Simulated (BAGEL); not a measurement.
**One shape, several levels: doublet CH7NSi+**

Wanted: a comparison of 3 runs (UHF/STO-3G, UHF/3-21G, ROHF/6-311+G**) of doublet CH7NSi+. 

Program for the calculation: BAGEL 1.2.2.

### Step 1. Starting point

CH7NSi+ has 10 atoms, charge +1, and is taken as a doublet. As SMILES of the parent species, `C[SiH2]N`. The shape is that of a PBE0-D4/def2-TZVP optimisation. This is one conformer, not always the lowest. That shape belongs to the parent species and isn't relaxed for this state.

Bond lengths: C1–Si2 1.871 Å, Si2–N3 1.720 Å, C1–H4 1.094 Å, C1–H5 1.093 Å, C1–H6 1.093 Å, Si2–H7 1.489 Å, Si2–H8 1.489 Å, N3–H9 1.007 Å, N3–H10 1.007 Å. Some angles: C1–Si2–N3 116.4°, C1–Si2–H7 108.4°, C1–Si2–H8 108.4°, N3–Si2–H7 106.9°, N3–Si2–H8 106.9°, Si2–C1–H4 110.5°, Si2–C1–H5 111.2°, Si2–C1–H6 111.2°, Si2–N3–H9 120.7°, Si2–N3–H10 120.7°.

### Step 2. The energy at UHF/STO-3G (density fitting with qzvpp-jkfit) (run 1)

Input file input.json:

```json
{ "bagel": [

{
  "title": "molecule",
  "basis": "sto-3g",
  "df_basis": "qzvpp-jkfit",
  "angstrom": true,
  "geometry": [
    { "atom": "C", "xyz": [   -1.164000,    0.523700,   -0.550500 ] },
    { "atom": "Si", "xyz": [    0.201300,   -0.665200,   -0.076700 ] },
    { "atom": "N", "xyz": [    1.478100,   -0.020900,    0.879700 ] },
    { "atom": "H", "xyz": [   -1.921800,    0.016300,   -1.155000 ] },
    { "atom": "H", "xyz": [   -0.773200,    1.361000,   -1.134500 ] },
    { "atom": "H", "xyz": [   -1.657900,    0.930900,    0.335700 ] },
    { "atom": "H", "xyz": [    0.818500,   -1.192400,   -1.324900 ] },
    { "atom": "H", "xyz": [   -0.399200,   -1.784200,    0.700500 ] },
    { "atom": "H", "xyz": [    2.165200,    0.593000,    0.474400 ] },
    { "atom": "H", "xyz": [    1.336200,    0.186700,    1.854400 ] }
  ]
},
{ "title": "uhf", "charge": 1, "nopen": 1 },
{ "title": "print", "file": "orbitals.molden", "orbitals": true }

]}
```

Launch:

```bash
$ BAGEL_NUM_THREADS=1 BAGEL input.json > input.out
```

The log of the run:

```text
* using 1 threads per process

  ===============================================================
  ===============================================================

  *** Geometry ***

  { "atom" : "C", "xyz" : [     -2.199641,      0.989650,     -1.040294 ] },
  { "atom" : "Si", "xyz" : [      0.380402,     -1.257046,     -0.144942 ] },
  { "atom" : "N", "xyz" : [      2.793204,     -0.039495,      1.662392 ] },
  { "atom" : "H", "xyz" : [     -3.631676,      0.030803,     -2.182634 ] },
  { "atom" : "H", "xyz" : [     -1.461136,      2.571917,     -2.143894 ] },
  { "atom" : "H", "xyz" : [     -3.132977,      1.759146,      0.634381 ] },
  { "atom" : "H", "xyz" : [      1.546741,     -2.253309,     -2.503698 ] },
  { "atom" : "H", "xyz" : [     -0.754379,     -3.371649,      1.323753 ] },
  { "atom" : "H", "xyz" : [      4.091635,      1.120608,      0.896486 ] },
  { "atom" : "H", "xyz" : [      2.525052,      0.352812,      3.504308 ] },

  Number of auxiliary basis functions:      406

  Since a DF basis is specified, we compute 2- and 3-index integrals:
    o Being stored without compression. Storage requirement is 0.002 GB

  Number of basis functions:       26
  Number of electrons      :       34

    * METHOD: MOLECULE                             0.12

  *** Open-shell HF ***

  === Nuclear Repulsion ===
   116.4321246787

      * DIIS with orbital gradients will be used.

  === UHF iteration (sto-3g) ===
      0       -380.56729981          0.02252766           0.02
      1       -380.61961325          0.00736309           0.02
      2       -380.62923402          0.00398843           0.02
      3       -380.63328456          0.00153208           0.02
      4       -380.63403069          0.00037228           0.02
      5       -380.63412834          0.00020873           0.02
      6       -380.63415358          0.00008353           0.02
      7       -380.63417101          0.00004607           0.02
      8       -380.63417752          0.00001123           0.02
      9       -380.63417766          0.00000456           0.02
     10       -380.63417775          0.00000226           0.02
     11       -380.63417778          0.00000076           0.02
     12       -380.63417778          0.00000019           0.02
     13       -380.63417778          0.00000009           0.02
     14       -380.63417778          0.00000005           0.02
     15       -380.63417778          0.00000003           0.02
     16       -380.63417778          0.00000001           0.02
     17       -380.63417778          0.00000001           0.02
    * SCF iteration converged.

    * S^2 (UHF) is 0.7616

    * Permanent dipole moment:
           (   -1.577324,    -0.536751,    -1.106139) a.u.

    * METHOD: UHF                                  0.45

    * METHOD: PRINT                                0.00

  ===============================================================
```

It took 0.68 s on 1 thread of Arm Neoverse V1, shared host.

### Step 3. The energy at UHF/3-21G (density fitting with qzvpp-jkfit) (run 2)

Input file hf.json:

```json
{ "bagel" : [

{
  "title" : "molecule",
  "basis" : "3-21g",
  "df_basis" : "qzvpp-jkfit",
  "angstrom" : true,
  "geometry" : [
    { "atom" : "C", "xyz" : [      -1.164000,       0.523700,      -0.550500 ] },
    { "atom" : "Si", "xyz" : [       0.201300,      -0.665200,      -0.076700 ] },
    { "atom" : "N", "xyz" : [       1.478100,      -0.020900,       0.879700 ] },
    { "atom" : "H", "xyz" : [      -1.921800,       0.016300,      -1.155000 ] },
    { "atom" : "H", "xyz" : [      -0.773200,       1.361000,      -1.134500 ] },
    { "atom" : "H", "xyz" : [      -1.657900,       0.930900,       0.335700 ] },
    { "atom" : "H", "xyz" : [       0.818500,      -1.192400,      -1.324900 ] },
    { "atom" : "H", "xyz" : [      -0.399200,      -1.784200,       0.700500 ] },
    { "atom" : "H", "xyz" : [       2.165200,       0.593000,       0.474400 ] },
    { "atom" : "H", "xyz" : [       1.336200,       0.186700,       1.854400 ] }
  ]
},

{ "title" : "uhf", "charge" : 1, "nopen" : 1 },

{ "title" : "print", "file" : "orbitals.molden", "orbitals" : true }

]}
```

Launch:

```bash
$ BAGEL_NUM_THREADS=1 BAGEL hf.json > hf.out
```

The log of the run:

```text
* using 1 threads per process

  ===============================================================
  ===============================================================

  *** Geometry ***

  { "atom" : "C", "xyz" : [     -2.199641,      0.989650,     -1.040294 ] },
  { "atom" : "Si", "xyz" : [      0.380402,     -1.257046,     -0.144942 ] },
  { "atom" : "N", "xyz" : [      2.793204,     -0.039495,      1.662392 ] },
  { "atom" : "H", "xyz" : [     -3.631676,      0.030803,     -2.182634 ] },
  { "atom" : "H", "xyz" : [     -1.461136,      2.571917,     -2.143894 ] },
  { "atom" : "H", "xyz" : [     -3.132977,      1.759146,      0.634381 ] },
  { "atom" : "H", "xyz" : [      1.546741,     -2.253309,     -2.503698 ] },
  { "atom" : "H", "xyz" : [     -0.754379,     -3.371649,      1.323753 ] },
  { "atom" : "H", "xyz" : [      4.091635,      1.120608,      0.896486 ] },
  { "atom" : "H", "xyz" : [      2.525052,      0.352812,      3.504308 ] },

  Number of auxiliary basis functions:      406

  Since a DF basis is specified, we compute 2- and 3-index integrals:
    o Being stored without compression. Storage requirement is 0.007 GB

  Number of basis functions:       45
  Number of electrons      :       34

    * METHOD: MOLECULE                             0.12

  *** Open-shell HF ***

  === Nuclear Repulsion ===
   116.4321246787

      * DIIS with orbital gradients will be used.

  === UHF iteration (3-21g) ===
      0       -382.87398657          0.03553984           0.04
      1       -382.94743757          0.02053868           0.04
      2       -382.96717665          0.01092127           0.04
      3       -382.97708491          0.00475927           0.04
      4       -382.98436202          0.00284869           0.04
      5       -382.98862516          0.00100019           0.04
      6       -382.98909866          0.00023592           0.04
      7       -382.98923920          0.00012580           0.04
      8       -382.98929530          0.00009855           0.04
      9       -382.98930314          0.00004153           0.04
     10       -382.98931181          0.00002170           0.04
     11       -382.98931252          0.00000758           0.04
     12       -382.98931260          0.00000445           0.04
     13       -382.98931269          0.00000246           0.04
     14       -382.98931270          0.00000108           0.04
     15       -382.98931270          0.00000051           0.04
     16       -382.98931270          0.00000025           0.04
     17       -382.98931270          0.00000015           0.04
     18       -382.98931270          0.00000007           0.04
     19       -382.98931270          0.00000002           0.04
     20       -382.98931270          0.00000002           0.04
     21       -382.98931270          0.00000001           0.04
     22       -382.98931270          0.00000001           0.04
    * SCF iteration converged.

    * S^2 (UHF) is 0.7626

    * Permanent dipole moment:
           (   -1.444087,    -0.777342,    -1.096361) a.u.

    * METHOD: UHF                                  1.02

    * METHOD: PRINT                                0.01

  ===============================================================
```

Run time: 1.3 s. Hardware: 1 thread of Arm Neoverse V1, shared host.

### Step 4. A single-point energy at ROHF/6-311+G(d,p) (density fitting with qzvpp-jkfit) (run 3)

Input file input.json:

```json
{ "bagel" : [

{
  "title" : "molecule",
  "basis" : "6-311+gss.json",
  "df_basis" : "qzvpp-jkfit",
  "angstrom" : true,
  "geometry" : [
    { "atom" : "C", "xyz" : [      -1.164000,       0.523700,      -0.550500 ] },
    { "atom" : "Si", "xyz" : [       0.201300,      -0.665200,      -0.076700 ] },
    { "atom" : "N", "xyz" : [       1.478100,      -0.020900,       0.879700 ] },
    { "atom" : "H", "xyz" : [      -1.921800,       0.016300,      -1.155000 ] },
    { "atom" : "H", "xyz" : [      -0.773200,       1.361000,      -1.134500 ] },
    { "atom" : "H", "xyz" : [      -1.657900,       0.930900,       0.335700 ] },
    { "atom" : "H", "xyz" : [       0.818500,      -1.192400,      -1.324900 ] },
    { "atom" : "H", "xyz" : [      -0.399200,      -1.784200,       0.700500 ] },
    { "atom" : "H", "xyz" : [       2.165200,       0.593000,       0.474400 ] },
    { "atom" : "H", "xyz" : [       1.336200,       0.186700,       1.854400 ] }
  ]
},

{
  "title" : "rohf",
  "charge" : 1,
  "nopen" : 1
},

{
  "title" : "print",
  "file" : "orbitals.molden",
  "orbitals" : true
}

]}
```

The basis set 6-311+G** is read from a file made from the Basis Set Exchange's data (not shown).

Launch:

```bash
$ BAGEL_NUM_THREADS=1 BAGEL input.json > input.out
```

The log of the run:

```text
* using 1 threads per process

  ===============================================================
  ===============================================================

  *** Geometry ***

  { "atom" : "C", "xyz" : [     -2.199641,      0.989650,     -1.040294 ] },
  { "atom" : "Si", "xyz" : [      0.380402,     -1.257046,     -0.144942 ] },
  { "atom" : "N", "xyz" : [      2.793204,     -0.039495,      1.662392 ] },
  { "atom" : "H", "xyz" : [     -3.631676,      0.030803,     -2.182634 ] },
  { "atom" : "H", "xyz" : [     -1.461136,      2.571917,     -2.143894 ] },
  { "atom" : "H", "xyz" : [     -3.132977,      1.759146,      0.634381 ] },
  { "atom" : "H", "xyz" : [      1.546741,     -2.253309,     -2.503698 ] },
  { "atom" : "H", "xyz" : [     -0.754379,     -3.371649,      1.323753 ] },
  { "atom" : "H", "xyz" : [      4.091635,      1.120608,      0.896486 ] },
  { "atom" : "H", "xyz" : [      2.525052,      0.352812,      3.504308 ] },

  Number of auxiliary basis functions:      406

  Since a DF basis is specified, we compute 2- and 3-index integrals:
    o Being stored without compression. Storage requirement is 0.044 GB

  Number of basis functions:      116
  Number of electrons      :       34

    * METHOD: MOLECULE                             0.21

  *** Open-shell HF ***

  === Nuclear Repulsion ===
   116.4321246787

      * DIIS with orbital gradients will be used.

  === ROHF iteration (6-311+gss.json) ===
      0       -384.59786379          0.05771276           0.14
      1       -384.77059500          0.05289027           0.14
      2       -384.96938501          0.03120661           0.14
      3       -385.06914293          0.00440756           0.14
      4       -385.07409003          0.00173001           0.14
      5       -385.07624653          0.00096867           0.14
      6       -385.07720924          0.00026466           0.14
      7       -385.07756975          0.00008802           0.14
      8       -385.07762159          0.00004437           0.14
      9       -385.07762580          0.00002392           0.14
     10       -385.07762131          0.00001421           0.14
     11       -385.07762313          0.00000584           0.14
     12       -385.07762389          0.00000224           0.14
     13       -385.07762469          0.00000107           0.13
     14       -385.07762456          0.00000032           0.14
     15       -385.07762439          0.00000010           0.13
     16       -385.07762434          0.00000004           0.14
     17       -385.07762434          0.00000003           0.13
     18       -385.07762434          0.00000001           0.14
     19       -385.07762434          0.00000000           0.14
    * SCF iteration converged.

    * S^2 (ROHF) is 0.7500

    * Permanent dipole moment:
           (   -1.478887,    -0.706556,    -1.096590) a.u.

    * METHOD: ROHF                                 2.97

    * METHOD: PRINT                                0.03

  ===============================================================
```

Run time: 3.6 s. Hardware: 1 thread of Arm Neoverse V1, shared host; peak memory 0.13 GiB.

### Step 5. The series

```
run                                              level  energy (Eh)   ⟨S²⟩  wall time
  1      UHF/STO-3G (density fitting with qzvpp-jkfit)  -380.634178  0.762     0.68 s
  2       UHF/3-21G (density fitting with qzvpp-jkfit)  -382.989313  0.763      1.3 s
  3  ROHF/6-311+G** (density fitting with qzvpp-jkfit)  -385.077624  0.750      3.6 s
```

### Step 6. Outcome

```
           quantity          value
run 3: total energy  -385.07762 Eh
        run 3: ⟨S²⟩          0.750
```

**Reading.** In run 1 the basis is minimal, so dipoles, gaps and forces are rough. All runs together took 5.6 s, the longest 3.6 s.
